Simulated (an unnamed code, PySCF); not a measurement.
Species: CH$_{7}$NSi, net charge 0, singlet state. 
Structure (B3LYP-D3(BJ)/def2-TZVP (unnamed code) minimum search):
```
N
H 1 1.0081
C 1 1.4559 2 113.51
H 3 1.0921 1 109.42 2 169.54
H 3 1.0923 4 107.16 1 120.13
H 3 1.0971 4 107.53 5 116.04
Si 1 1.7195 2 117.75 3 -155.24
H 7 1.4811 1 107.37 2 -32.05
H 7 1.4832 8 110.95 1 118.64
H 7 1.4910 8 108.09 9 116.54
```


Property: enthalpy of formation at 298 K (from the atomisation energy, B3LYP-D3(BJ)/def2-TZVP harmonic zero-point and thermal terms from PySCF, and the atoms' enthalpies of formation in the G2/97 table, which holds older values for B and Si; no spin-orbit terms, and no core term in the frozen-core levels), in eV. Correlated levels leave the core frozen unless marked. Open shells are spin-unrestricted. Spin-orbit coupling is left out. Non-relativistic. The coupled-cluster limit lacks core correlation, which all-electron functionals hold. CBS(X,Y): correlation extrapolated as X^-3; Hartree-Fock from the larger set. The bracket is a focal-point correction in the basis named.

```json
[
 {"level": "HF/6-31G*", "program": "unnamed code", "enthalpy of formation at 298 K (eV)": "9.37", "minus last row": "9.72"},
 {"level": "BLYP-D4/def2-TZVPD", "program": "unnamed code + dftd4", "enthalpy of formation at 298 K (eV)": "-0.24", "minus last row": "0.11"},
 {"level": "BLYP/def2-TZVPD", "program": "unnamed code", "enthalpy of formation at 298 K (eV)": "0.11", "minus last row": "0.46"},
 {"level": "revPBE-D3(BJ)/def2-TZVPD", "program": "unnamed code + dftd3", "enthalpy of formation at 298 K (eV)": "0.25", "minus last row": "0.60"},
 {"level": "PBE0/6-31G*", "program": "unnamed code", "enthalpy of formation at 298 K (eV)": "0.30", "minus last row": "0.65"},
 {"level": "PBE0-D3(BJ)/def2-TZVPD", "program": "unnamed code + dftd3", "enthalpy of formation at 298 K (eV)": "-0.13", "minus last row": "0.22"},
 {"level": "HSE06-D3(BJ)/def2-TZVPD", "program": "unnamed code + dftd3", "enthalpy of formation at 298 K (eV)": "-0.12", "minus last row": "0.23"},
 {"level": "HSE06-D4/def2-TZVPD", "program": "unnamed code + dftd4", "enthalpy of formation at 298 K (eV)": "-0.13", "minus last row": "0.22"},
 {"level": "B2GP-PLYP/def2-TZVPD", "program": "unnamed code", "enthalpy of formation at 298 K (eV)": "0.25", "minus last row": "0.60"},
 {"level": "B2PLYP/def2-TZVPD", "program": "unnamed code", "enthalpy of formation at 298 K (eV)": "0.14", "minus last row": "0.49"},
 {"level": "MP2/STO-3G", "program": "unnamed code", "enthalpy of formation at 298 K (eV)": "-0.70", "minus last row": "-0.35"},
 {"level": "MP2/6-31G*", "program": "unnamed code", "enthalpy of formation at 298 K (eV)": "3.67", "minus last row": "4.02"},
 {"level": "MP2/aug-cc-pV(T+d)Z", "program": "unnamed code", "enthalpy of formation at 298 K (eV)": "0.38", "minus last row": "0.73"},
 {"level": "MP2/cc-pV(T+d)Z", "program": "unnamed code", "enthalpy of formation at 298 K (eV)": "0.59", "minus last row": "0.94"},
 {"level": "SCS-MP2/STO-3G", "program": "unnamed code", "enthalpy of formation at 298 K (eV)": "-1.04", "minus last row": "-0.69"},
 {"level": "SCS-MP2/aug-cc-pV(T+d)Z", "program": "unnamed code", "enthalpy of formation at 298 K (eV)": "0.01", "minus last row": "0.36"},
 {"level": "SCS-MP2/aug-cc-pV(Q+d)Z", "program": "unnamed code", "enthalpy of formation at 298 K (eV)": "-0.55", "minus last row": "-0.20"},
 {"level": "CCSD/aug-cc-pV(D+d)Z", "program": "unnamed code", "enthalpy of formation at 298 K (eV)": "2.39", "minus last row": "2.74"},
 {"level": "CCSD/cc-pV(Q+d)Z", "program": "unnamed code", "enthalpy of formation at 298 K (eV)": "0.38", "minus last row": "0.73"},
 {"level": "RI-MP2/CBS(aug-cc-pV(T+d)Z,aug-cc-pV(Q+d)Z)+[CCSD(T)-MP2]/aug-cc-pV(T+d)Z", "program": "unnamed code", "enthalpy of formation at 298 K (eV)": "-0.40", "minus last row": "-0.05"},
 {"level": "CCSD(T)/CBS(aug-cc-pV(T+d)Z,aug-cc-pV(Q+d)Z)", "program": "unnamed code", "enthalpy of formation at 298 K (eV)": "-0.35", "minus last row": "0.00"}
]
```
